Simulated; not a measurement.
`CC1=C(N)C1` + H₂ → `CC1=CC1` + NH₃ at 600 K and 1 bar (hydrogenolysis of a C–N bond).

Computed with an electronic-structure code on PBE0-D4/def2-TZVP structures; ΔE is electronic, products minus reactants. CCSD(T)/CBS adds triple-zeta CCSD(T) − MP2 to the extrapolated MP2 energy (def2 sets, frozen cores). This one scheme is used for every species. Each species was taken in one conformer, which may not be the lowest.

```tsv
species	CCSD(T)/CBS energy (Eh)	H − E (kJ/mol)	S (J/(mol·K))
`CC1=C(N)C1`	-211.03675	326.1	403.0
H₂	-1.17544	43.9	150.8
`CC1=CC1`	-155.72823	268.0	353.7
NH₃	-56.50880	112.4	219.5
```

H − E and S are ideal-gas, rigid-rotor, harmonic terms from PBE0-D4/def2-TZVP, for one conformer and one mirror image of each species. For small species the MP2-based limit differs from directly extrapolated CCSD(T) by up to some mEh (0.8 for H₂); such offsets cancel only in part. 1 Eh = 2625.50 kJ/mol, R = 8.31446 J/(mol·K).

**Question.** By hand: ΔE, ΔH, ΔS and ΔG.

**Answer.** ΔE = (-155.72823) + (-56.50880) − (-211.03675) − (-1.17544) = -0.02484 Eh = -65.2 kJ/mol. Δ(H − E) = 268.0 + 112.4 − 326.1 − 43.9 = 10.4, so ΔH = -54.8 kJ/mol. ΔS = 353.7 + 219.5 − 403.0 − 150.8 = 19.4 J/(mol·K). ΔG = -54.8 − 600 × (19.4)/1000 = -66.4 kJ/mol.

**Question.** By hand: the equilibrium constant, and the temperature at which ΔG would vanish if ΔH and ΔS stayed fixed.

**Answer.** log₁₀ K = −ΔG/(RT ln 10) = 5.8. ΔH and −TΔS have one sign here, so there is no such temperature.

ΔH outweighs TΔS. A doubt of 5 kJ/mol in ΔE shifts log₁₀ K by 0.4 here. Other conformers and mirror images would add mixing entropy, several J/(mol·K) or more a flexible species. These are equilibria of isolated gas molecules and say nothing of rates. Largest T1 diagnostic: 0.010 (customary marks: 0.02 for closed shells, 0.045 for open ones).

Wall times of runs on species here (2 to 12 atoms): PBE0-D4/def2-TZVP relaxation (4 runs), 0.15 to 20 s each; PBE0-D4/def2-TZVP vibrational analysis (4 runs), 0.15 s to 2.4 min each. They ran on 2 to 4 threads of various AMD EPYC and Arm Neoverse processors (where recorded). Some hosts were shared, and the program was a development build.
